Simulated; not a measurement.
# NO (doublet): inputs that go wrong at distance N1–O2 = 3.823 Å

3 inputs are run for NO (doublet) as typed; the log has to tell whether the result can be used and what must change.

Computed with an electronic-structure code, Gaussian basis. Level: the settings change from run to run.

38 further runs of the same task are left out: 7 for a known fault of the program, 20 that didn't finish, 11 set aside as unsound or not needed.

### Step 1. The system

The geometry derives from a PBE0/def2-TZVP stationary point (not a proven minimum). One bond is set to the value named and the two fragments are kept rigid.

2 atoms, charge 0, spin multiplicity 2.

Atoms are counted from 1 here; the program's logs count them from 0.

No contacts short enough for the rule that draws bonds.

Coordinates:

```
atom   x (Å)   y (Å)   z (Å)
  N1  0.0000  0.0000  0.0000
  O2  0.0000  0.0000  3.8230
```

### Step 2. Attempt 1

File in.yaml:

```yaml
crystal:
  periodic: [false, false, false]
  atoms:
    - {symbol: N, position_ang: [0.000000, 0.000000, 0.000000]}
    - {symbol: O, position_ang: [0.000000, 0.000000, 3.823000]}
basis:
  gaussian: {orbitals: STO-3G}
magnetization: {spin_polarized: false, initial_magnetization: 2}
correlation: {active_space: {window: {electrons: 3, orbitals: 2}}}
accuracy: high
```

Started as:

```console
> dft run in.yaml --threads 1 --pin off --events-out ev --progress --plain --max-ram 2393MiB
```

What it wrote:

```text
Error: a molecule whose nuclei and cores have a total charge of 15 cannot have a net charge of 0 together with 2 unpaired electrons
```

It took 0.03 s on 1 thread of Arm Neoverse V2, shared host.

What is wrong: The run was refused. The number of unpaired electrons doesn't fit the electron count. Fix: make charge and initial_magnetization agree.

### Step 3. Attempt 2

File in.yaml:

```yaml
crystal:
  periodic: [false, false, false]
  atoms:
    - {symbol: N, position_ang: [0.000000, 0.000000, 0.000000]}
    - {symbol: O, position_ang: [0.000000, 0.000000, 3.823000]}
basis:
  gaussian: {orbitals: def2-SVPD}
magnetization: {spin_polarized: false, initial_magnetization: 1}
correlation: {method: fic_mrcisd_q, electrons: outside_noble_gas}
```

Launched as before.

What it wrote:

```text
Error: this correlation method needs an active space: name one as the reference
```

Wall time 0.03 s (1 thread of Arm Neoverse V2, shared host).

**Diagnosis.** The run was refused. This method needs an active space and has none. To mend it, add an active_space block.

### Step 4. Attempt 3

File in.yaml:

```yaml
crystal:
  periodic: [false, false, false]
  atoms:
    - {symbol: N, position_ang: [0.000000, 0.000000, 0.000000]}
    - {symbol: O, position_ang: [0.000000, 0.000000, 3.823000]}
basis:
  gaussian: {orbitals: aug-cc-pVDZ}
magnetization: {spin_polarized: false, initial_magnetization: 1}
correlation: {method: sc_nevpt2, electrons: valence}
accuracy: high
```

The command is unchanged.

What it wrote:

```text
Error: this correlation method needs an active space: name one as the reference
```

Run time: 0.03 s. Hardware: 1 thread of Arm Neoverse V2, shared host.

What is wrong: The run was refused. This method needs an active space and has none. Fix: add an active_space block.

### Step 5. How the runs ended

```
attempt                     level    ended                                                            cause    time
      1        CASSCF(3,2)/STO-3G  refused  the number of unpaired electrons doesn't fit the electron count  0.03 s
      2  'fic_mrcisd_q'/def2-SVPD  refused                   this method needs an active space and has none  0.03 s
      3   'sc_nevpt2'/aug-cc-pVDZ  refused                   this method needs an active space and has none  0.03 s
```

3 refused.
